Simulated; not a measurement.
Input file:

```yaml
crystal:
  periodic: [false, false, false]
  atoms:
    - {symbol: W, position_ang: [0.000000, 0.005869, 0.157615]}
    - {symbol: N, position_ang: [0.000000, -0.131830, -1.895665]}
    - {symbol: H, position_ang: [0.000000, 0.761470, -2.404753]}
basis:
  gaussian: {orbitals: def2-SVP}
magnetization: {spin_polarized: false, initial_magnetization: 6}
correlation: {method: fic_mrcisd_q_relaxed, electrons: outside_noble_gas, active_space: {window: {electrons: 12, orbitals: 11}, shells: [{species: H, l: s, shell: 1}, {species: "N", l: s, shell: 2}, {species: "N", l: p, shell: 2}, {species: W, l: s, shell: 6}, {species: W, l: d, shell: 5}]}}
```

```sh
$ dft run in.yaml --threads 1 --pin off --events-out ev --progress --plain --max-ram 2393MiB
```

Question: Roughly how long does this take on 1 thread of Intel Xeon Platinum 8488C, shared host, and how much host memory?

Answer: 29 s wall and 0.99 GiB.

```
954 factors; integrals over basis functions are off by at most 1.9e-7 eV
mean field evaluation 1: about -3298.7098 eV, gradient 1.7e1 eV
mean field evaluation 2: about -3298.7154 eV, gradient 1.7e1 eV
mean field evaluation 4: about -3300.0238 eV, gradient 3.1e0 eV
mean field evaluation 8: about -3300.0715 eV, gradient 1.7e-1 eV
mean field evaluation 16: about -3299.5307 eV, gradient 1.6e-2 eV
mean field evaluation 32: about -3299.7706 eV, gradient 3.7e0 eV
mean field -3300.07171617 eV, -121.2753987004 hartree, gradient 4.9e-6 eV, S^2 12.000000; 10 other end points of the search recorded, 0 dependent functions left out
reference -3300.07171617 eV, -121.2753987004 hartree; 14, 8 occupied and 37, 43 virtual orbitals, 954 factors
state -3301.43131201 eV, -121.3253629259 hartree
contracted CI cycle   1: correlation 0.00000000 eV, 0.0000000000 hartree, residual 2.03e1 eV
contracted CI cycle   2: correlation -4.55115615 eV, -0.1672519038 hartree, residual 4.06e0 eV
contracted CI cycle   3: correlation -4.74065636 eV, -0.1742159078 hartree, residual 1.48e0 eV
contracted CI cycle   4: correlation -4.77337719 eV, -0.1754183763 hartree, residual 6.35e-1 eV
contracted CI cycle   5: correlation -4.78088984 eV, -0.1756944612 hartree, residual 3.18e-1 eV
contracted CI cycle   6: correlation -4.78271095 eV, -0.1757613856 hartree, residual 1.57e-1 eV
contracted CI cycle   7: correlation -4.78315215 eV, -0.1757775992 hartree, residual 8.36e-2 eV
contracted CI cycle   8: correlation -4.78327265 eV, -0.1757820276 hartree, residual 4.15e-2 eV
contracted CI cycle   9: correlation -4.78330361 eV, -0.1757831653 hartree, residual 1.96e-2 eV
contracted CI cycle  10: correlation -4.78331051 eV, -0.1757834189 hartree, residual 1.17e-2 eV
contracted CI cycle  11: correlation -4.78331306 eV, -0.1757835126 hartree, residual 5.95e-3 eV
contracted CI cycle  12: correlation -4.78331376 eV, -0.1757835384 hartree, residual 3.15e-3 eV
contracted CI cycle  13: correlation -4.78331393 eV, -0.1757835448 hartree, residual 1.50e-3 eV
state -3301.43131201 eV, -121.3253629259 hartree; corrected -3306.56819091 eV, -121.5141397435 hartree
Total energy: -3306.56819091 eV, -121.5141397435 hartree
Checks for a lower state left out: starts, orbital_swaps
```

Natural occupations: 1.9976 1.9755 1.9676 1.0013 1.0013 1.0000 1.0000 0.9999 0.9988 0.0325 0.0254.
